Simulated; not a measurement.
**Molecular dynamics of CH$_{8}$SSi**

Input file:

```yaml
crystal:
  periodic: [false, false, false]
  atoms:
    - { symbol: Si, position_ang: [-0.282222, -0.084821, -0.010482] }
    - { symbol: H, position_ang: [-0.186545, 0.266816, 1.685186] }
    - { symbol: H, position_ang: [1.187599, -0.316537, 0.237765] }
    - { symbol: H, position_ang: [-0.36399, 1.257432, -0.629244] }
    - { symbol: C, position_ang: [-0.772724, -1.642745, -0.9382] }
    - { symbol: H, position_ang: [-0.947585, -2.464762, -0.234085] }
    - { symbol: H, position_ang: [-1.68774, -1.491339, -1.515563] }
    - { symbol: H, position_ang: [0.054267, -1.944052, -1.592542] }
    - { symbol: S, position_ang: [-2.679489, 0.30697, 0.778401] }
    - { symbol: H, position_ang: [-2.95146, -0.935026, 1.22892] }
    - { symbol: H, position_ang: [-1.103712, 0.355264, 1.605742] }
basis:
  gaussian: { orbitals: "6-31G*" }
hamiltonian:
  xc: pbe0
md:
  timestep: 0.5
  n_steps: 144
  ensemble: nve
  temperature: 300.0
  initial_velocities: maxwell_boltzmann
  seed: 8803
```

Launched with:

```bash
$ dft run input.yaml --threads 1 --pin off --max-ram 2048MiB --backend cpu --events-out ev --progress --plain --runs-dir out
```

It starts at the highest image of a converged band. Of that band: Neighbouring images differ by up to 1.6 eV, so the band resolves the path poorly. A vibrational analysis at the climbing image gives one clearly imaginary mode, 1220i cm⁻¹: a first-order saddle point.

Output, in part (one step line in 3, the closing report, with atoms numbered from 0):

```
md step     0: t =     0.00 fs  T =   300.0 K  F+E_penalty+E_count = -19868.29480724 eV  E_kin = 0.349002 eV  conserved = -19867.94580524 eV  (24 SCF iters)
md step     3: t =     1.50 fs  T =   247.4 K  F+E_penalty+E_count = -19868.23246551 eV  E_kin = 0.287797 eV  conserved = -19867.94466870 eV  (28 SCF iters)
md step     6: t =     3.00 fs  T =   196.5 K  F+E_penalty+E_count = -19868.17207957 eV  E_kin = 0.228628 eV  conserved = -19867.94345127 eV  (28 SCF iters)
md step     9: t =     4.50 fs  T =   275.6 K  F+E_penalty+E_count = -19868.26457494 eV  E_kin = 0.320646 eV  conserved = -19867.94392882 eV  (29 SCF iters)
md step    12: t =     6.00 fs  T =   445.7 K  F+E_penalty+E_count = -19868.46332382 eV  E_kin = 0.518490 eV  conserved = -19867.94483401 eV  (26 SCF iters)
md step    15: t =     7.50 fs  T =   618.8 K  F+E_penalty+E_count = -19868.66575821 eV  E_kin = 0.719817 eV  conserved = -19867.94594125 eV  (27 SCF iters)
md step    18: t =     9.00 fs  T =   697.6 K  F+E_penalty+E_count = -19868.75911904 eV  E_kin = 0.811536 eV  conserved = -19867.94758347 eV  (26 SCF iters)
md step    21: t =    10.50 fs  T =   673.5 K  F+E_penalty+E_count = -19868.72743759 eV  E_kin = 0.783530 eV  conserved = -19867.94390776 eV  (26 SCF iters)
md step    24: t =    12.00 fs  T =   837.4 K  F+E_penalty+E_count = -19868.92164890 eV  E_kin = 0.974191 eV  conserved = -19867.94745803 eV  (27 SCF iters)
md step    27: t =    13.50 fs  T =   978.6 K  F+E_penalty+E_count = -19869.08450115 eV  E_kin = 1.138475 eV  conserved = -19867.94602642 eV  (28 SCF iters)
md step    30: t =    15.00 fs  T =  1109.2 K  F+E_penalty+E_count = -19869.23701834 eV  E_kin = 1.290425 eV  conserved = -19867.94659327 eV  (27 SCF iters)
md step    33: t =    16.50 fs  T =  1180.4 K  F+E_penalty+E_count = -19869.31993259 eV  E_kin = 1.373223 eV  conserved = -19867.94671000 eV  (27 SCF iters)
md step    36: t =    18.00 fs  T =  1177.3 K  F+E_penalty+E_count = -19869.31415379 eV  E_kin = 1.369600 eV  conserved = -19867.94455407 eV  (28 SCF iters)
md step    39: t =    19.50 fs  T =  1291.6 K  F+E_penalty+E_count = -19869.44759225 eV  E_kin = 1.502620 eV  conserved = -19867.94497237 eV  (28 SCF iters)
md step    42: t =    21.00 fs  T =  1464.4 K  F+E_penalty+E_count = -19869.65146294 eV  E_kin = 1.703613 eV  conserved = -19867.94784975 eV  (27 SCF iters)
md step    45: t =    22.50 fs  T =  1450.6 K  F+E_penalty+E_count = -19869.63229497 eV  E_kin = 1.687503 eV  conserved = -19867.94479224 eV  (28 SCF iters)
md step    48: t =    24.00 fs  T =  1522.0 K  F+E_penalty+E_count = -19869.71424355 eV  E_kin = 1.770569 eV  conserved = -19867.94367421 eV  (26 SCF iters)
md step    51: t =    25.50 fs  T =  1736.3 K  F+E_penalty+E_count = -19869.96941712 eV  E_kin = 2.019950 eV  conserved = -19867.94946664 eV  (27 SCF iters)
md step    54: t =    27.00 fs  T =  1603.8 K  F+E_penalty+E_count = -19869.81346359 eV  E_kin = 1.865819 eV  conserved = -19867.94764465 eV  (28 SCF iters)
md step    57: t =    28.50 fs  T =  1313.1 K  F+E_penalty+E_count = -19869.47005441 eV  E_kin = 1.527536 eV  conserved = -19867.94251852 eV  (27 SCF iters)
md step    60: t =    30.00 fs  T =  1372.9 K  F+E_penalty+E_count = -19869.54139571 eV  E_kin = 1.597162 eV  conserved = -19867.94423379 eV  (28 SCF iters)
md step    63: t =    31.50 fs  T =  1646.5 K  F+E_penalty+E_count = -19869.86266521 eV  E_kin = 1.915394 eV  conserved = -19867.94727127 eV  (27 SCF iters)
md step    66: t =    33.00 fs  T =  1786.7 K  F+E_penalty+E_count = -19870.02564774 eV  E_kin = 2.078577 eV  conserved = -19867.94707037 eV  (26 SCF iters)
md step    69: t =    34.50 fs  T =  1749.8 K  F+E_penalty+E_count = -19869.98263188 eV  E_kin = 2.035626 eV  conserved = -19867.94700597 eV  (26 SCF iters)
md step    72: t =    36.00 fs  T =  1608.2 K  F+E_penalty+E_count = -19869.81413776 eV  E_kin = 1.870856 eV  conserved = -19867.94328214 eV  (26 SCF iters)
md step    75: t =    37.50 fs  T =  1689.0 K  F+E_penalty+E_count = -19869.90988372 eV  E_kin = 1.964893 eV  conserved = -19867.94499082 eV  (26 SCF iters)
md step    78: t =    39.00 fs  T =  1848.6 K  F+E_penalty+E_count = -19870.09848428 eV  E_kin = 2.150497 eV  conserved = -19867.94798709 eV  (26 SCF iters)
md step    81: t =    40.50 fs  T =  1780.7 K  F+E_penalty+E_count = -19870.01852768 eV  E_kin = 2.071569 eV  conserved = -19867.94695891 eV  (25 SCF iters)
md step    84: t =    42.00 fs  T =  1559.1 K  F+E_penalty+E_count = -19869.75968685 eV  E_kin = 1.813786 eV  conserved = -19867.94590103 eV  (26 SCF iters)
md step    87: t =    43.50 fs  T =  1371.4 K  F+E_penalty+E_count = -19869.53810376 eV  E_kin = 1.595432 eV  conserved = -19867.94267205 eV  (26 SCF iters)
md step    90: t =    45.00 fs  T =  1527.0 K  F+E_penalty+E_count = -19869.72081028 eV  E_kin = 1.776416 eV  conserved = -19867.94439477 eV  (27 SCF iters)
md step    93: t =    46.50 fs  T =  1842.1 K  F+E_penalty+E_count = -19870.09201432 eV  E_kin = 2.142972 eV  conserved = -19867.94904215 eV  (27 SCF iters)
md step    96: t =    48.00 fs  T =  1824.8 K  F+E_penalty+E_count = -19870.07155075 eV  E_kin = 2.122829 eV  conserved = -19867.94872136 eV  (26 SCF iters)
md step    99: t =    49.50 fs  T =  1555.2 K  F+E_penalty+E_count = -19869.75110829 eV  E_kin = 1.809216 eV  conserved = -19867.94189181 eV  (26 SCF iters)
md step   102: t =    51.00 fs  T =  1613.9 K  F+E_penalty+E_count = -19869.82318207 eV  E_kin = 1.877503 eV  conserved = -19867.94567936 eV  (27 SCF iters)
md step   105: t =    52.50 fs  T =  1732.1 K  F+E_penalty+E_count = -19869.96271747 eV  E_kin = 2.015010 eV  conserved = -19867.94770697 eV  (27 SCF iters)
md step   108: t =    54.00 fs  T =  1654.2 K  F+E_penalty+E_count = -19869.86962221 eV  E_kin = 1.924370 eV  conserved = -19867.94525172 eV  (25 SCF iters)
md step   111: t =    55.50 fs  T =  1593.4 K  F+E_penalty+E_count = -19869.79844421 eV  E_kin = 1.853698 eV  conserved = -19867.94474665 eV  (28 SCF iters)
md step   114: t =    57.00 fs  T =  1627.4 K  F+E_penalty+E_count = -19869.83901921 eV  E_kin = 1.893207 eV  conserved = -19867.94581227 eV  (28 SCF iters)
md step   117: t =    58.50 fs  T =  1689.3 K  F+E_penalty+E_count = -19869.91039193 eV  E_kin = 1.965184 eV  conserved = -19867.94520836 eV  (27 SCF iters)
md step   120: t =    60.00 fs  T =  1808.9 K  F+E_penalty+E_count = -19870.05156179 eV  E_kin = 2.104381 eV  conserved = -19867.94718115 eV  (26 SCF iters)
md step   123: t =    61.50 fs  T =  1827.3 K  F+E_penalty+E_count = -19870.07257558 eV  E_kin = 2.125787 eV  conserved = -19867.94678817 eV  (26 SCF iters)
md step   126: t =    63.00 fs  T =  1808.8 K  F+E_penalty+E_count = -19870.04905756 eV  E_kin = 2.104247 eV  conserved = -19867.94481049 eV  (26 SCF iters)
md step   129: t =    64.50 fs  T =  1862.6 K  F+E_penalty+E_count = -19870.11492042 eV  E_kin = 2.166862 eV  conserved = -19867.94805809 eV  (26 SCF iters)
md step   132: t =    66.00 fs  T =  1728.7 K  F+E_penalty+E_count = -19869.95664622 eV  E_kin = 2.011101 eV  conserved = -19867.94554529 eV  (28 SCF iters)
md step   135: t =    67.50 fs  T =  1586.2 K  F+E_penalty+E_count = -19869.78956570 eV  E_kin = 1.845298 eV  conserved = -19867.94426746 eV  (28 SCF iters)
md step   138: t =    69.00 fs  T =  1588.7 K  F+E_penalty+E_count = -19869.79259461 eV  E_kin = 1.848192 eV  conserved = -19867.94440232 eV  (27 SCF iters)
md step   141: t =    70.50 fs  T =  1729.6 K  F+E_penalty+E_count = -19869.95736510 eV  E_kin = 2.012079 eV  conserved = -19867.94528578 eV  (34 SCF iters)
md step   144: t =    72.00 fs  T =  1894.1 K  F+E_penalty+E_count = -19870.15155956 eV  E_kin = 2.203473 eV  conserved = -19867.94808701 eV  (24 SCF iters)
Total energy: -19870.15158631 eV, -730.2146023245 hartree
Atom 0 at     0.678715    -0.229585    -0.377916 Å, force    -0.679711     0.629868    -1.619169 eV/Å
Atom 1 at     1.644097    -0.639096     0.611198 Å, force     0.543170    -0.347689     0.722160 eV/Å
Atom 2 at     1.421131    -0.215967    -1.757989 Å, force    -0.471870     0.222274     1.044311 eV/Å
Atom 3 at     0.187787     1.184525    -0.039494 Å, force     0.255847    -0.699148    -0.172540 eV/Å
Atom 4 at    -0.755654    -1.460430    -0.697566 Å, force     1.537851     0.694298    -2.198492 eV/Å
Atom 5 at    -1.125861    -2.048618     0.095522 Å, force    -0.583119    -0.571490     1.142668 eV/Å
Atom 6 at    -1.540134    -0.914936    -1.250241 Å, force     0.022377    -0.246275     0.313429 eV/Å
Atom 7 at    -0.298169    -2.141492    -1.466875 Å, force    -0.513458     0.254226     0.671498 eV/Å
Atom 8 at    -3.519057     0.322418     1.141198 Å, force    -0.048399     0.982746    -1.183880 eV/Å
Atom 9 at    -2.940659    -0.491668     0.226629 Å, force    -0.146347     0.117842     0.250947 eV/Å
Atom 10 at    -3.621577     1.364738     0.198631 Å, force     0.083660    -1.036652     1.029069 eV/Å
Dipole moment:     0.012566    -0.096346    -0.270776 e Å
```

The run went to its last step. The conserved energy stayed within 0.37 meV per atom of its start (net change -0.21 meV per atom), so the integration is sound. The kinetic energy rose, since the run started high on the potential surface and went downhill. It ends in pieces (CH6Si + H2S), so much of that is their flight and rotation, not heat. A run of 0.072 ps of so small a system gives no equilibrium averages. The orbitals stay closed-shell, which can raise the energy where a bond breaks towards radicals; this wasn't checked here.

Between its relaxed ends the band would form Si1–S9, H2–H11 and break Si1–H2, S9–H11. These pairs go: Si1–S9 2.55 → 4.50 Å, H2–H11 0.92 → 5.65 Å, Si1–H2 1.73 → 1.44 Å, S9–H11 1.78 → 1.41 Å. In the last frame they stand as before the step (other bonds may differ from the relaxed reactants and products). It ends as CH6Si + H2S. Pairs count as bonded within 1.25 times the sum of covalent radii (0.12 Å more for H–H).

Last frame:

```xyz
11
Properties=species:S:1:pos:R:3
Si 0.679 -0.230 -0.378
H 1.644 -0.639 0.611
H 1.421 -0.216 -1.758
H 0.188 1.185 -0.040
C -0.756 -1.460 -0.698
H -1.126 -2.049 0.096
H -1.540 -0.915 -1.250
H -0.298 -2.142 -1.467
S -3.519 0.322 1.141
H -2.941 -0.492 0.227
H -3.622 1.365 0.199
```

Time of the run: 8 min on 1 thread of Arm Neoverse V1, on a shared host, peak memory 0.13 GiB.
